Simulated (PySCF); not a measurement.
Assignment exercise: C$_{4}$H$_{4}$O$_{2}$

Structure with atom numbers: `[CH:1]#[C:2][C:3](=[O:4])[O:5][CH3:6]` (H(Xn): hydrogen on atom n).

- J: B3LYP/pcJ-1 (without the spin–dipole term)
- coordinates at the PBE0-D3(BJ)/def2-SVP level
- shielding tensors at B3LYP/pcSseg-2 (GIAO)
- program: PySCF
- equivalent nuclei averaged, a single conformation, gas phase, non-relativistic

References, each an isolated molecule treated in the same way: ¹³C (σ = 179.19 ppm), ¹H (σ = 31.39 ppm) against TMS.

(1) Assign these signals to the numbered atoms. ¹³C{¹H} NMR (computed): δ 161.3 (C), 79.6 (C), 78.3 (CH), 54.5 (CH3).

(2) Assign these signals to the numbered atoms. ¹H NMR (500 MHz, computed): δ 3.64 (s, 3H), 2.38 (s, 1H).

## Answers

(1) 
| δ (ppm) | atoms | environment | reason |
| --- | --- | --- | --- |
| 161.3 | C3 | ester carbonyl carbon | lone-pair donation from the attached heteroatom keeps it upfield of a ketone carbonyl |
| 79.6 | C2 | alkyne carbon | sp carbons lie upfield of alkene carbons because the cylindrical π system leaves one tensor component strongly shielded |
| 78.3 | C1 | terminal alkyne carbon | sp carbons lie upfield of alkene carbons because the cylindrical π system leaves one tensor component strongly shielded |
| 54.5 | C6 | methyl carbon bonded to O | deshielded by the electronegative neighbour |

C2 and C1 lie closer than the usual error of such a calculation, so a measured spectrum could show them in the other order.

(2) 
3.64 → H(C6), hydrogen on a methyl carbon bonded to O: its carbon carries O, hence the downfield position
2.38 → H(C1), hydrogen on a terminal alkyne carbon: it lies on the axis of the triple bond, in its shielding cone

Shifts are as computed. Against solution values, carbons near 30 ppm lie about +3 ppm off and those near 130 ppm about +8 ppm. Of 1211 compounds with measured shifts, 218 miss one by over three times the rms of a fit or turn the order of signals round; such compounds aren't used in these exercises.

Wall-clock times with 10 atoms in the input: B3LYP/pcJ-1 indirect spin-spin coupling, 18 s; B3LYP/pcSseg-2 NMR shielding, 32 s. They ran on one thread (processor not recorded). Each time covers all that its run computed.
